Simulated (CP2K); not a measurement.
**NH (imidogen): UMP2/aug-cc-pVTZ**

Aim: the vertical electron affinity of NH (imidogen) at UMP2/aug-cc-pVTZ, from 2 runs. 

The results are computed with CP2K 2026.2.

## Step 1: Starting point

NH: 2 atoms, total charge 0, spin state triplet. SMILES: `[NH]`. The bond length is the measured one.

Bond lengths: N1–H2 1.036 Å.

## Step 2: A single-point energy at UMP2/aug-cc-pVTZ

Contents of gas.inp:

```
&global
    project_name gas
    run_type ENERGY
    print_level MEDIUM
&end

&force_eval
    method QUICKSTEP
    &dft
        basis_set_file_name ./aug_cc_pvtz.basis
        potential_file_name POTENTIAL
        charge 0
        multiplicity 3
        spin_polarized T
        &qs
            method GAPW
            eps_default 1.0E-10
        &end
        # plane-wave cutoff in Ry
        &mgrid
            cutoff 280
            rel_cutoff 50
            ngrids 4
        &end
        # no periodic images
        &poisson
            periodic NONE
            poisson_solver WAVELET
        &end
        # self-consistent field
        &scf
            scf_guess ATOMIC
            eps_scf 1.0E-06
            max_scf 30
            &ot ON
                minimizer CG
                preconditioner FULL_SINGLE_INVERSE
            &end
            &outer_scf
                eps_scf 1.0E-06
                max_scf 5
            &end
        &end
        &xc
            &xc_functional NONE
            &end
            # exact exchange
            &hf
                fraction 1
                &screening
                    eps_schwarz 1.0E-10
                    screen_on_initial_p F
                &end
                &interaction_potential
                    potential_type COULOMB
                &end
                &memory
                    max_memory 1050
                &end
            &end
            &wf_correlation
                &mp2
                    method DIRECT_CANONICAL
                &end
                memory 900
            &end
        &end
        &print
            &moments
                periodic F
                reference COM
                max_moment 1
            &end
            &mo_cubes
                nlumo 5
                nhomo -1
                write_cube F
            &end
            &lowdin ON
            &end
            &hirshfeld OFF
            &end
            &mo_molden ON
                ndigits 8
                nlumo 5
            &end
        &end
    &end
    # structure
    &subsys
        # box in angstrom
        &cell
            abc [angstrom] 12.6 12.6 12.6
            periodic NONE
        &end
        &coord
            N      0.000000     0.000000     0.000000
            H      0.000000     0.000000     1.036210
        &end
        &topology
            &center_coordinates
            &end
        &end
        &kind N
            basis_set aug-cc-pVTZ
            potential ALL
            lebedev_grid 194
            radial_grid 100
        &end
        &kind H
            basis_set aug-cc-pVTZ
            potential ALL
            lebedev_grid 194
            radial_grid 100
        &end
    &end
&end
```

On the command line:

```
OMP_NUM_THREADS=1 cp2k.psmp -i gas.inp -o gas.out
```

The log of the run:

```text
CP2K| version string:                                       CP2K version 2026.2
[...]
 GLOBAL| Method name                                                        CP2K
[...]
 GLOBAL| Run type                                                         ENERGY
[...]
 DFT| Spin unrestricted (spin-polarized) Kohn-Sham calculation               UKS
 DFT| Multiplicity                                                             3
[...]
 DFT| Charge                                                                   0
[...]
 QS| Method:                                                                GAPW
[...]
 QS| Density cutoff [a.u.]:                                                140.0
[...]
 QS| Relative density cutoff [a.u.]:                                        25.0
[...]
                             - Atoms:                                          2
[...]
                             - Spherical basis functions:                     69
[...]
 Number of electrons:                                                          5
[...]
     1 OT CG       0.80E-01    4.1     0.50368666       -48.4544903547 -4.85E+01
[...]
    15 OT CG       0.73E-01    1.3     0.00000085       -54.9825426679 -3.00E-11
  *** SCF run converged in    15 steps ***
[...]
  Overlap energy of the core charge distribution:               0.00000009147421
  Self energy of the core charge distribution:                -49.21005070205399
  Core Hamiltonian energy:                                     -7.11885155457738
  Hartree energy:                                              17.12614940999570
  Exchange-correlation energy:                                  0.00000000000000
  Hartree-Fock Exchange energy:                                -6.93863172799036
[...]
                     Mulliken Population Analysis
 #  Atom  Element  Kind  Atomic population (alpha,beta) Net charge  Spin moment
       1     N        1         4.662913     2.608956    -0.271869     2.053957
       2     H        2         0.337087     0.391044     0.271869    -0.053957
 # Total charge and spin        5.000000     3.000000     0.000000     2.000000
[...]
  Dipole moment [Debye]
    X= -0.4829207E-05 Y=  0.1475732E-04 Z=  0.1635613E+01  Total=      1.6356135
[...]
 HOMO - LUMO gap [eV] :   14.697661
[...]
 ENERGY| Total FORCE_EVAL ( QS ) energy [hartree]            -55.135276738881103
[...]
```

Wall time 3.1 min (1 thread of Arm Neoverse V1, shared host); peak memory 0.81 GiB.

## Step 3: The doublet anion at the same level

Contents of molecule.xyz:

```xyz
2

N      0.000000     0.000000     0.000000
H      0.000000     0.000000     1.036210
```

Contents of qs.inp:

```
&GLOBAL
   PROJECT_NAME qs
   RUN_TYPE ENERGY
   PRINT_LEVEL MEDIUM
&END GLOBAL
&FORCE_EVAL
   METHOD QS
   &DFT
      BASIS_SET_FILE_NAME ./aug_cc_pvtz.basis
      POTENTIAL_FILE_NAME POTENTIAL
      CHARGE -1
      MULTIPLICITY 2
      SPIN_POLARIZED T
      &QS
         METHOD GAPW
         EPS_DEFAULT 1.0E-10
      &END QS
      &MGRID
         CUTOFF 280
         REL_CUTOFF 50
         NGRIDS 4
      &END MGRID
      &POISSON
         PERIODIC NONE
         POISSON_SOLVER WAVELET
      &END POISSON
      &SCF
         SCF_GUESS ATOMIC
         EPS_SCF 1.0E-06
         MAX_SCF 40
         &OT ON
            MINIMIZER DIIS
            PRECONDITIONER FULL_SINGLE_INVERSE
         &END OT
         &OUTER_SCF
            EPS_SCF 1.0E-06
            MAX_SCF 10
         &END OUTER_SCF
      &END SCF
      &XC
         &XC_FUNCTIONAL NONE
         &END XC_FUNCTIONAL
         &HF
            FRACTION 1
            &SCREENING
               EPS_SCHWARZ 1.0E-10
               SCREEN_ON_INITIAL_P F
            &END SCREENING
            &INTERACTION_POTENTIAL
               POTENTIAL_TYPE COULOMB
            &END INTERACTION_POTENTIAL
            &MEMORY
               MAX_MEMORY 1050
            &END MEMORY
         &END HF
         &WF_CORRELATION
            &MP2
               METHOD DIRECT_CANONICAL
            &END MP2
            MEMORY 900
         &END WF_CORRELATION
      &END XC
      &PRINT
         &MOMENTS
            PERIODIC F
            REFERENCE COM
            MAX_MOMENT 1
         &END MOMENTS
         &MO_CUBES
            NLUMO 1
            NHOMO -1
            WRITE_CUBE F
         &END MO_CUBES
         &LOWDIN ON
         &END LOWDIN
         &HIRSHFELD OFF
         &END HIRSHFELD
      &END PRINT
   &END DFT
   &SUBSYS
      &CELL
         ABC [angstrom] 12.6 12.6 12.6
         PERIODIC NONE
      &END CELL
      &TOPOLOGY
         COORD_FILE_NAME molecule.xyz
         COORD_FILE_FORMAT XYZ
         &CENTER_COORDINATES
         &END CENTER_COORDINATES
      &END TOPOLOGY
      &KIND N
         BASIS_SET aug-cc-pVTZ
         POTENTIAL ALL
         LEBEDEV_GRID 194
         RADIAL_GRID 100
      &END KIND
      &KIND H
         BASIS_SET aug-cc-pVTZ
         POTENTIAL ALL
         LEBEDEV_GRID 194
         RADIAL_GRID 100
      &END KIND
   &END SUBSYS
&END FORCE_EVAL
```

On the command line:

```
OMP_NUM_THREADS=1 cp2k.psmp -i qs.inp > qs.out 2>&1
```

The log of the run:

```text
CP2K| version string:                                       CP2K version 2026.2
[...]
 GLOBAL| Method name                                                        CP2K
[...]
 GLOBAL| Run type                                                         ENERGY
[...]
 DFT| Spin unrestricted (spin-polarized) Kohn-Sham calculation               UKS
 DFT| Multiplicity                                                             2
[...]
 DFT| Charge                                                                  -1
[...]
 QS| Method:                                                                GAPW
[...]
 QS| Density cutoff [a.u.]:                                                140.0
[...]
 QS| Relative density cutoff [a.u.]:                                        25.0
[...]
                             - Atoms:                                          2
[...]
                             - Spherical basis functions:                     69
[...]
 Number of electrons:                                                          5
[...]
     1 OT DIIS     0.80E-01    4.1     0.45073430       -50.1584548283 -5.02E+01
[...]
     7 OT DIIS     0.80E-01    1.4     0.00000052       -54.9287284987 -1.87E-11
  *** SCF run converged in     7 steps ***
[...]
  Overlap energy of the core charge distribution:               0.00000009147421
  Self energy of the core charge distribution:                -49.21005070205399
  Core Hamiltonian energy:                                     -7.05576956484058
  Hartree energy:                                              17.21580593605546
  Exchange-correlation energy:                                  0.00000000000000
  Hartree-Fock Exchange energy:                                -7.06123096735374
[...]
                     Mulliken Population Analysis
 #  Atom  Element  Kind  Atomic population (alpha,beta) Net charge  Spin moment
       1     N        1         4.583553     3.552375    -1.135928     1.031178
       2     H        2         0.416447     0.447625     0.135928    -0.031178
 # Total charge and spin        5.000000     4.000000    -1.000000     1.000000
[...]
  Dipole moment [Debye]
    X= -0.2078764E-04 Y=  0.2898420E-04 Z=  0.1277693E+01  Total=      1.2776934
[...]
 HOMO - LUMO gap [eV] :    4.624284
[...]
 ENERGY| Total FORCE_EVAL ( QS ) energy [hartree]            -55.144906201060429
[...]
```

Run time: 3.9 min. Hardware: 1 thread of Arm Neoverse V1, shared host; peak memory 0.81 GiB.

## Step 4: Results

Level: UMP2/aug-cc-pVTZ.

| quantity | value |
| --- | --- |
| triplet NH: total energy | -55.13528 Eh |
| triplet NH: dipole moment (of the density that the program reports) | 1.64 D |
| triplet NH: HOMO energy (Hartree–Fock orbitals) (highest over α and β) | -13.83 eV |
| triplet NH: LUMO energy (Hartree–Fock orbitals) (lowest over α and β) | 0.80 eV |
| triplet NH: correlation energy | -152.7 mEh |
| triplet NH: ⟨S²⟩ of the reference determinant | 2.017 |
| doublet anion: total energy | -55.14491 Eh |
| doublet anion: HOMO energy (Hartree–Fock orbitals) (highest over α and β) | -0.10 eV |
| doublet anion: LUMO energy (Hartree–Fock orbitals) (lowest over α and β) | 4.52 eV |
| doublet anion: correlation energy | -216.2 mEh |
| doublet anion: ⟨S²⟩ of the reference determinant | 0.811 |
| vertical electron affinity (to the doublet anion) | 0.262 eV |

**Reading.** At fixed nuclei the extra electron is bound by 0.26 eV (25.3 kJ/mol).
